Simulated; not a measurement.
# C2H4O2S: geometry optimisation

The task: find the minimum of C2H4O2S nearest to the start.

Computed with an electronic-structure code. Level: RKS PBE0-D4/def2-TZVP.

**1. Starting geometry**

SMILES `O=CC(O)S`, 9 atoms, charge 0, spin multiplicity 1.

Atoms are counted from 1 here; the program's logs count them from 0.

Bond lengths: O1–C2 1.222 Å, C2–C3 1.519 Å, C2–H6 1.123 Å, C3–O4 1.369 Å, C3–S5 1.893 Å, C3–H7 1.112 Å, O4–H8 0.991 Å, S5–H9 1.364 Å. Angles: O1–C2–C3 119.4°, O1–C2–H6 123.1°, C3–C2–H6 117.4°, C2–C3–O4 111.2°, C2–C3–S5 101.4°, C2–C3–H7 112.5°, O4–C3–S5 116.3°, O4–C3–H7 112.6°, S5–C3–H7 102.0°, C3–O4–H8 103.5°, C3–S5–H9 94.1°.

As a file:

```xyz
9

O    -1.4825   -0.4303    0.9298
C    -0.4858    0.2750    0.8879
C     0.6795   -0.1334    0.0027
O     0.5616   -1.4363   -0.4016
S     0.5951    1.1791   -1.3582
H    -0.4054    1.2562    1.4276
H     1.6652    0.0820    0.4705
H    -0.3857   -1.6539   -0.2075
H    -0.6536    0.8152   -1.7681
```

**2. Relaxation**

The input, input.yaml:

```yaml
crystal:
  periodic: [false, false, false]
  atoms:
    - { symbol: O, position_ang: [-1.482477, -0.430278, 0.929757] }
    - { symbol: C, position_ang: [-0.485775, 0.275034, 0.887887] }
    - { symbol: C, position_ang: [0.67954, -0.133373, 0.002658] }
    - { symbol: O, position_ang: [0.561634, -1.436277, -0.401637] }
    - { symbol: S, position_ang: [0.595071, 1.179116, -1.358215] }
    - { symbol: H, position_ang: [-0.405364, 1.256179, 1.427629] }
    - { symbol: H, position_ang: [1.665166, 0.081977, 0.470477] }
    - { symbol: H, position_ang: [-0.385683, -1.653889, -0.207485] }
    - { symbol: H, position_ang: [-0.653613, 0.815211, -1.76807] }
basis:
  gaussian: { orbitals: def2-TZVP }
hamiltonian:
  xc: pbe0
  dispersion: d4
output:
  forces: true
relax:
  f_tol: 0.003
  max_steps: 120
```

Launch:

```console
$ dft run input.yaml --threads 1 --pin off --max-ram 2560MiB --backend cpu --events-out ev --progress --plain --runs-dir out
```

Output:

```text
Warning: RAYON_NUM_THREADS=1 ignored (pool sized by the plan → 1); use --threads N
The last accepted step is kept in <dir> (removed where the run ends without a failure and the disk answers)
Engine: dft, aarch64-unknown-linux-gnu
Functional definition: PBE0
  parameter a = 0.25
  parameter kappa = 0.804
  parameter beta = 0.06672455060314922
  exchange = (1 - a)*pbe_x(kappa = kappa, mu = beta*pi^2/3) + a*exact_x
  correlation = pbe_c(beta = beta)
1109 factors; their error is unknown
mean field evaluation 1: about -17054.4232 eV, gradient 5.7e1 eV
mean field evaluation 2: about -17044.0873 eV, gradient 9.3e1 eV
mean field evaluation 4: about -17060.1451 eV, gradient 6.8e0 eV
mean field evaluation 8: about -17060.2334 eV, gradient 1.6e-1 eV
mean field evaluation 16: about -17060.2586 eV, gradient 4.1e-4 eV
mean field -17060.25856993 eV, -626.9529385863 hartree, gradient 4.1e-5 eV, S^2 0.000000; 0 other end points of the search recorded, 0 dependent functions left out
the calculation of the forces begins
reference -17060.25859518 eV, -626.9529395141 hartree; 24, 24 occupied and 161, 161 virtual orbitals, 1109 factors
relax step   1: F+E_penalty+E_count = -17060.41687915 eV  Δ(F+E_penalty+E_count) = +0.000e0 eV  max|allowed force component| = 1.169e0 eV/Å  Δτ_max = 0.0000 Å  (31 SCF iters, accepted)
these checks for a lower state are left out or cut short: starts, cluster_reference, orbital_swaps, neighbouring_geometries, increment
1109 factors; their error is unknown
mean field -17060.31065746 eV, -626.9548527678 hartree, gradient 1.3e-5 eV, S^2 0.000000; 0 other end points of the search recorded, 0 dependent functions left out
the calculation of the forces begins
reference -17060.31068264 eV, -626.9548536932 hartree; 24, 24 occupied and 161, 161 virtual orbitals, 1109 factors
relax step   2: F+E_penalty+E_count = -17060.46941151 eV  Δ(F+E_penalty+E_count) = -5.253e-2 eV  max|allowed force component| = 4.443e-1 eV/Å  Δτ_max = 0.0237 Å  (33 SCF iters, accepted)
these checks for a lower state are left out or cut short: starts, cluster_reference, orbital_swaps, neighbouring_geometries, increment
1109 factors; their error is unknown
mean field evaluation 32: about -17060.3169 eV, gradient 1.3e-5 eV
mean field -17060.31685361 eV, -626.9550804721 hartree, gradient 1.3e-5 eV, S^2 0.000000; 0 other end points of the search recorded, 0 dependent functions left out
the calculation of the forces begins
reference -17060.31687888 eV, -626.9550814006 hartree; 24, 24 occupied and 161, 161 virtual orbitals, 1109 factors
relax step   3: F+E_penalty+E_count = -17060.47596622 eV  Δ(F+E_penalty+E_count) = -6.555e-3 eV  max|allowed force component| = 3.597e-1 eV/Å  Δτ_max = 0.0457 Å  (33 SCF iters, accepted)
these checks for a lower state are left out or cut short: starts, cluster_reference, orbital_swaps, neighbouring_geometries, increment
1109 factors; their error is unknown
mean field -17060.32475731 eV, -626.9553709278 hartree, gradient 1.3e-5 eV, S^2 0.000000; 0 other end points of the search recorded, 0 dependent functions left out
the calculation of the forces begins
reference -17060.32478254 eV, -626.9553718549 hartree; 24, 24 occupied and 161, 161 virtual orbitals, 1109 factors
relax step   4: F+E_penalty+E_count = -17060.48369869 eV  Δ(F+E_penalty+E_count) = -7.732e-3 eV  max|allowed force component| = 1.252e-1 eV/Å  Δτ_max = 0.0287 Å  (33 SCF iters, accepted)
these checks for a lower state are left out or cut short: starts, cluster_reference, orbital_swaps, neighbouring_geometries, increment
1109 factors; their error is unknown
mean field -17060.32614045 eV, -626.9554217571 hartree, gradient 1.4e-5 eV, S^2 0.000000; 0 other end points of the search recorded, 0 dependent functions left out
the calculation of the forces begins
reference -17060.32616575 eV, -626.9554226870 hartree; 24, 24 occupied and 161, 161 virtual orbitals, 1109 factors
relax step   5: F+E_penalty+E_count = -17060.48488163 eV  Δ(F+E_penalty+E_count) = -1.183e-3 eV  max|allowed force component| = 6.294e-2 eV/Å  Δτ_max = 0.0267 Å  (34 SCF iters, accepted)
these checks for a lower state are left out or cut short: starts, cluster_reference, orbital_swaps, neighbouring_geometries, increment
1109 factors; their error is unknown
mean field -17060.32705319 eV, -626.9554552997 hartree, gradient 1.4e-5 eV, S^2 0.000000; 0 other end points of the search recorded, 0 dependent functions left out
the calculation of the forces begins
reference -17060.32707847 eV, -626.9554562287 hartree; 24, 24 occupied and 161, 161 virtual orbitals, 1109 factors
relax step   6: F+E_penalty+E_count = -17060.48575594 eV  Δ(F+E_penalty+E_count) = -8.743e-4 eV  max|allowed force component| = 3.281e-2 eV/Å  Δτ_max = 0.0112 Å  (34 SCF iters, accepted)
these checks for a lower state are left out or cut short: starts, cluster_reference, orbital_swaps, neighbouring_geometries, increment
1109 factors; their error is unknown
mean field -17060.32726886 eV, -626.9554632253 hartree, gradient 1.4e-5 eV, S^2 0.000000; 0 other end points of the search recorded, 0 dependent functions left out
the calculation of the forces begins
reference -17060.32729414 eV, -626.9554641545 hartree; 24, 24 occupied and 161, 161 virtual orbitals, 1109 factors
relax step   7: F+E_penalty+E_count = -17060.48591074 eV  Δ(F+E_penalty+E_count) = -1.548e-4 eV  max|allowed force component| = 2.107e-2 eV/Å  Δτ_max = 0.0057 Å  (34 SCF iters, accepted)
these checks for a lower state are left out or cut short: starts, cluster_reference, orbital_swaps, neighbouring_geometries, increment
1109 factors; their error is unknown
mean field evaluation 64: about -17060.3271 eV, gradient 4.8e-1 eV
mean field -17060.32738460 eV, -626.9554674787 hartree, gradient 1.4e-5 eV, S^2 0.000000; 0 other end points of the search recorded, 0 dependent functions left out
the calculation of the forces begins
reference -17060.32740989 eV, -626.9554684082 hartree; 24, 24 occupied and 161, 161 virtual orbitals, 1109 factors
relax step   8: F+E_penalty+E_count = -17060.48596641 eV  Δ(F+E_penalty+E_count) = -5.567e-5 eV  max|allowed force component| = 3.933e-3 eV/Å  Δτ_max = 0.0055 Å  (34 SCF iters, accepted)
these checks for a lower state are left out or cut short: starts, cluster_reference, orbital_swaps, neighbouring_geometries, increment
1109 factors; their error is unknown
mean field -17060.32739462 eV, -626.9554678471 hartree, gradient 1.4e-5 eV, S^2 0.000000; 0 other end points of the search recorded, 0 dependent functions left out
the calculation of the forces begins
reference -17060.32741992 eV, -626.9554687766 hartree; 24, 24 occupied and 161, 161 virtual orbitals, 1109 factors
relax step   9: F+E_penalty+E_count = -17060.48597226 eV  Δ(F+E_penalty+E_count) = -5.848e-6 eV  max|allowed force component| = 1.965e-3 eV/Å  Δτ_max = 0.0014 Å  (35 SCF iters, accepted)
1109 factors; their error is unknown
mean field evaluation 96: about -17060.3274 eV, gradient 1.1e-3 eV
mean field -17060.32739462 eV, -626.9554678471 hartree, gradient 1.4e-5 eV, S^2 0.000000; 1 other end points of the search recorded, 0 dependent functions left out
the calculation of the forces begins
reference -17060.32741992 eV, -626.9554687766 hartree; 24, 24 occupied and 161, 161 virtual orbitals, 1109 factors
Total energy: -17060.48599755 eV, -626.9612963974 hartree
Atom 0 at    -1.465123    -0.423388     0.975727 Å, force     0.001429    -0.000585    -0.000395 eV/Å
Atom 1 at    -0.492622     0.278430     0.879923 Å, force    -0.000069     0.001121    -0.000432 eV/Å
Atom 2 at     0.654839    -0.116760    -0.012386 Å, force     0.000428    -0.001488     0.000980 eV/Å
Atom 3 at     0.566471    -1.428676    -0.402612 Å, force    -0.000718     0.001965     0.000713 eV/Å
Atom 4 at     0.619494     1.124635    -1.368680 Å, force    -0.001910     0.000026    -0.001097 eV/Å
Atom 5 at    -0.408972     1.253649     1.389608 Å, force    -0.000172     0.000048    -0.000020 eV/Å
Atom 6 at     1.613032     0.083112     0.478528 Å, force    -0.000532    -0.001301     0.000368 eV/Å
Atom 7 at    -0.347971    -1.699754    -0.220645 Å, force     0.000462    -0.000293    -0.000254 eV/Å
Atom 8 at    -0.650650     0.882452    -1.736463 Å, force     0.001082     0.000505     0.000138 eV/Å
Dipole moment:     0.052633     0.236763     0.134893 e Å
```

Wall time 88 s (1 thread of Arm Neoverse V2, shared host); peak memory 0.4 GiB.

Along the way:

```tsv
step	energy from step 1 (eV)	largest force component (eV/Å)
1	0.0000	1.1692
2	-0.0525	0.4443
3	-0.0591	0.3597
4	-0.0668	0.1252
5	-0.0680	0.0629
6	-0.0689	0.0328
7	-0.0690	0.0211
8	-0.0691	0.0039
9	-0.0691	0.0020
```

Distances of close pairs at the start and the end, largest changes first:

```tsv
bond	before (Å)	after (Å)	change (Å)
C3–S5	1.893	1.839	-0.054
O4–H8	0.991	0.971	-0.020
S5–H9	1.364	1.344	-0.019
C2–H6	1.123	1.104	-0.019
O1–C2	1.222	1.203	-0.019
C3–H7	1.112	1.095	-0.017
C2–C3	1.519	1.506	-0.013
C3–O4	1.369	1.372	+0.002
```

**3. Summary of results**

| quantity | value |
| --- | --- |
| energy gained | 0.0691 eV |
| root mean square move | 0.048 Å |
| dipole moment | 1.33 D |

What this shows: Bond lengths: O1–C2 1.203 Å, C2–C3 1.506 Å, C2–H6 1.104 Å, C3–O4 1.372 Å, C3–S5 1.839 Å, C3–H7 1.095 Å, O4–H8 0.971 Å, S5–H9 1.344 Å. Angles: O1–C2–C3 120.7°, O1–C2–H6 122.7°, C3–C2–H6 116.6°, C2–C3–O4 111.7°, C2–C3–S5 104.2°, C2–C3–H7 110.7°, O4–C3–S5 115.8°, O4–C3–H7 111.0°, S5–C3–H7 103.0°, C3–O4–H8 105.9°, C3–S5–H9 95.6°. No frequencies were computed here.
